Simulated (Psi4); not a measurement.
# C3H4F2 (SMILES C/C(F)=C\F): SVWN5/6-31G(d) (spherical functions)

What is the energy change on altering one bond length of C3H4F2 at SVWN5/6-31G* (spherical functions)? Input form: a Python script.

The calculation is run with Psi4 1.11.

1 further run of the same task is left out (set aside as unsound or not needed).

## (1) The system as given

The species is C3H4F2 (9 atoms), meant as a singlet with charge 0. SMILES: `C/C(F)=C\F`. The coordinates come from a PBE0-D4/def2-TZVP relaxation.

Bond lengths: C1–C2 1.476 Å, C2–F3 1.346 Å, C2–C4 1.323 Å, C4–F5 1.339 Å, C1–H6 1.089 Å, C1–H7 1.093 Å, C1–H8 1.093 Å, C4–H9 1.082 Å. Some angles: C1–C2–F3 114.4°, C1–C2–C4 128.4°, F3–C2–C4 117.1°, C2–C4–F5 120.9°, C2–C1–H6 110.3°, C2–C1–H7 110.4°, C2–C1–H8 110.3°, C2–C4–H9 124.5°, F5–C4–H9 114.6°, H6–C1–H7 109.0°.

## (2) Energy and forces at SVWN5/6-31G(d) (spherical functions)

File c3h4f2.py:

```python
import psi4

psi4.set_memory(2200000000)
psi4.set_num_threads(1)
psi4.set_output_file('psi4.out', False)

m = psi4.geometry("""
0 1
C
C 1 1.475545
F 2 1.345748 1 114.44347
C 2 1.322829 3 117.1421 1 -179.99982
F 4 1.339409 2 120.89604 3 -179.99975
H 1 1.088903 2 110.27073 4 0.06328
H 1 1.093322 6 109.00429 2 121.28597
H 1 1.093431 6 109.00441 7 117.43614
H 4 1.081599 2 124.54703 3 0.00456
symmetry c1
""")

psi4.set_options({
    'basis': '6-31G*',
    'puream': True,
    'e_convergence': 1e-09,
    'd_convergence': 1e-08,
    'scf_type': 'pk',
    'dft_radial_points': 99,
    'dft_spherical_points': 590,
})

energy_value, wavefunction = psi4.gradient("scf", dft_functional={"name": "SVWN5", "x_functionals": {"LDA_X": {}}, "c_functionals": {"LDA_C_VWN": {}}}, return_wfn=True)
psi4.oeprop(wavefunction, "WIBERG_LOWDIN_INDICES", "DIPOLE", "MULLIKEN_CHARGES", title="SCF")
print('gradient / Eh bohr^-1')
print(energy_value.np.round(6))
print(f'energy = {wavefunction.energy():.10f} Eh')
```

Command:

```sh
$ python c3h4f2.py
```

psi4.out (excerpt; [...] marks lines left out):

```text
[...]
  Running in c1 symmetry.
[...]
  Nuclear repulsion =  172.975190495798955
[...]
  Multiplicity = 1
[...]
  Nalpha       = 20
  Nbeta        = 20
[...]
    Number of basis functions: 78
[...]
   @RKS iter   1:  -313.71158505340640   -2.40383e-02   9.61834e-03 DIIS/ADIIS
[...]
   @RKS iter  13:  -314.00510960829223   -5.11591e-13   1.75818e-09 DIIS
[...]
    Orbital Energies [Eh]
    ---------------------
    Doubly Occupied:
       1A    -24.101383     2A    -24.098701     3A     -9.854402
       4A     -9.841386     5A     -9.779689     6A     -1.110029
       7A     -1.105203     8A     -0.714381     9A     -0.639671
      10A     -0.528501    11A     -0.483091    12A     -0.465879
      13A     -0.422734    14A     -0.404787    15A     -0.383138
      16A     -0.361743    17A     -0.355380    18A     -0.334789
      19A     -0.301227    20A     -0.200814
[...]
  @RKS Final Energy:  -314.00510960829223
   => Energetics <=
    Nuclear Repulsion Energy =            172.9751904957989552
    One-Electron Energy =                -778.1981323019102774
    Two-Electron Energy =                 327.5295629988833639
    DFT Exchange-Correlation Energy =     -36.3117308010643143
    Empirical Dispersion Energy =           0.0000000000000000
    VV10 Nonlocal Energy =                  0.0000000000000000
    Total Energy =                       -314.0051096082922300
[...]
  -Total Gradient:
     Atom            X                  Y                   Z
    ------   -----------------  -----------------  -----------------
       1       -0.000056196936    -0.001117848731    -0.012549409336
       2       -0.000005136487     0.014908978966     0.007180457906
       3        0.000003928645    -0.001249767687     0.000897606614
       4       -0.000003925447    -0.014439547424     0.004029076348
       5       -0.000000754671     0.001038288309     0.000521561648
       6       -0.000005401550    -0.008806824501     0.002841501852
       7        0.006615512626     0.004034761881     0.003541630842
       8       -0.006549670257     0.004009929850     0.003511162686
       9        0.000001647510     0.001622304030    -0.009946809578
[...]
 Multipole Moments:
 ------------------------------------------------------------------------------------
     Multipole            Electronic (a.u.)      Nuclear  (a.u.)        Total (a.u.)
 ------------------------------------------------------------------------------------
 L = 1.  Multiply by 2.5417464519 to convert [e a0] to [Debye]
 Dipole X            :         -0.0002052            0.0002016           -0.0000037
 Dipole Y            :          0.8542489           -0.9207220           -0.0664731
 Dipole Z            :          4.1811480           -4.4237966           -0.2426485
 Magnitude           :                                                    0.2515889
[...]
  Mulliken Charges: (a.u.)
   Center  Symbol    Alpha    Beta     Spin     Total
       1     C     3.31752  3.31752  0.00000 -0.63504
       2     C     2.82681  2.82681  0.00000  0.34638
       3     F     4.62879  4.62879  0.00000 -0.25757
       4     C     2.99740  2.99740  0.00000  0.00520
       5     F     4.62064  4.62064  0.00000 -0.24129
       6     H     0.39712  0.39712  0.00000  0.20575
       7     H     0.39646  0.39646  0.00000  0.20708
       8     H     0.39649  0.39649  0.00000  0.20703
       9     H     0.41877  0.41877  0.00000  0.16247
   Total alpha = 20.00000, Total beta = 20.00000, Total charge = -0.00000
[...]
```

The script printed:

```text
gradient / Eh bohr^-1
[[-5.6000e-05 -1.1180e-03 -1.2549e-02]
 [-5.0000e-06  1.4909e-02  7.1800e-03]
 [ 4.0000e-06 -1.2500e-03  8.9800e-04]
 [-4.0000e-06 -1.4440e-02  4.0290e-03]
 [-1.0000e-06  1.0380e-03  5.2200e-04]
 [-5.0000e-06 -8.8070e-03  2.8420e-03]
 [ 6.6160e-03  4.0350e-03  3.5420e-03]
 [-6.5500e-03  4.0100e-03  3.5110e-03]
 [ 2.0000e-06  1.6220e-03 -9.9470e-03]]
energy = -314.0051096083 Eh
```

Run time: 11 s. Hardware: 1 thread of Intel Xeon 6975P-C (Granite Rapids), shared host; peak memory 0.55 GiB.

## (3) The distorted shape: the energy at SVWN5/6-31G(d) (spherical functions)

File run.py:

```python
import psi4

psi4.set_memory('2200 MB')
psi4.set_num_threads(1)
psi4.core.set_output_file('c3h4f2.out', False)

m = psi4.geometry("""
0 1
C      0.014583    -1.035830    -0.820196
C      0.561783     0.063570    -0.002196
F      1.902083     0.176370    -0.045896
C     -0.190800     1.061800     0.864700
F     -1.525900     1.018200     0.962800
H     -1.070717    -1.064330    -0.736396
H      0.422483    -1.994930    -0.489896
H      0.287183    -0.900330    -1.870396
H      0.276900     1.847900     1.441900
symmetry c1
no_reorient
no_com
""")

options = {'basis': '6-31G*', 'reference': 'rks', 'puream': True, 'e_convergence': 1e-09, 'd_convergence': 1e-08, 'scf_type': 'pk', 'dft_radial_points': 99, 'dft_spherical_points': 590}
psi4.set_options(options)

result = psi4.energy("scf", dft_functional={"name": "SVWN5", "x_functionals": {"LDA_X": {}}, "c_functionals": {"LDA_C_VWN": {}}}, molecule=m)
print('E =', round(result, 9))
```

Command:

```sh
$ python run.py
```

c3h4f2.out (excerpt; [...] marks lines left out):

```text
[...]
  Running in c1 symmetry.
[...]
  Nuclear repulsion =  167.020993078439261
[...]
  Multiplicity = 1
[...]
  Nalpha       = 20
  Nbeta        = 20
[...]
    Number of basis functions: 78
[...]
   @RKS iter   1:  -313.71767966934561   -2.33599e-01   9.06940e-03 ADIIS/DIIS
[...]
   @RKS iter  12:  -313.97736286508587   -5.22959e-12   9.70682e-09 DIIS
[...]
    Orbital Energies [Eh]
    ---------------------
    Doubly Occupied:
       1A    -24.107309     2A    -24.105976     3A     -9.876364
       4A     -9.861816     5A     -9.783066     6A     -1.112291
       7A     -1.109438     8A     -0.698811     9A     -0.618501
      10A     -0.534237    11A     -0.471763    12A     -0.461018
      13A     -0.418113    14A     -0.414422    15A     -0.388506
      16A     -0.366210    17A     -0.358376    18A     -0.341088
      19A     -0.295232    20A     -0.180852
[...]
  @RKS Final Energy:  -313.97736286508587
   => Energetics <=
    Nuclear Repulsion Energy =            167.0209930784392611
    One-Electron Energy =                -766.2836221421989649
    Two-Electron Energy =                 321.4762315470461544
    DFT Exchange-Correlation Energy =     -36.1909653483722806
    Empirical Dispersion Energy =           0.0000000000000000
    VV10 Nonlocal Energy =                  0.0000000000000000
    Total Energy =                       -313.9773628650858655
[...]
 Multipole Moments:
 ------------------------------------------------------------------------------------
     Multipole            Electronic (a.u.)      Nuclear  (a.u.)        Total (a.u.)
 ------------------------------------------------------------------------------------
 L = 1.  Multiply by 2.5417464519 to convert [e a0] to [Debye]
 Dipole X            :        -10.6314481           10.6106081           -0.0208400
 Dipole Y            :        -17.5665385           17.3414119           -0.2251265
 Dipole Z            :        -13.1234528           12.9468841           -0.1765687
 Magnitude           :                                                    0.2868672
[...]
```

Standard output:

```text
E = -313.977362865
```

Wall time 8.1 s (1 thread of Intel Xeon 6975P-C (Granite Rapids), shared host); peak memory 0.54 GiB.

## (4) What came out

At SVWN5/6-31G* (spherical functions):

| quantity | value |
| --- | --- |
| first shape: total energy | -314.00511 Eh |
| first shape: dipole moment | 0.64 D |
| first shape: HOMO energy | -5.46 eV |
| first shape: LUMO energy | -0.06 eV |
| first shape: HOMO–LUMO gap | 5.40 eV |
| first shape: largest force on an atom | 0.851 eV/Å |
| distorted shape: total energy | -313.97736 Eh |
| distorted shape: dipole moment | 0.73 D |
| distorted shape: HOMO energy | -4.92 eV |
| distorted shape: LUMO energy | -0.98 eV |
| distorted shape: HOMO–LUMO gap | 3.94 eV |
| energy change with the C2–C4 bond stretched from 1.323 to 1.521 Å | 0.755 eV |

What this shows: With the C2–C4 bond stretched from 1.323 to 1.521 Å the energy rises by 0.76 eV (72.8 kJ/mol). The first shape isn't relaxed at this level, so the change isn't measured from a minimum. The largest force (first shape) is 0.85 eV/Å: the shape isn't a stationary point for this species at this level. Mulliken charges (first shape) run from -0.64 on C1 to +0.35 on C2.
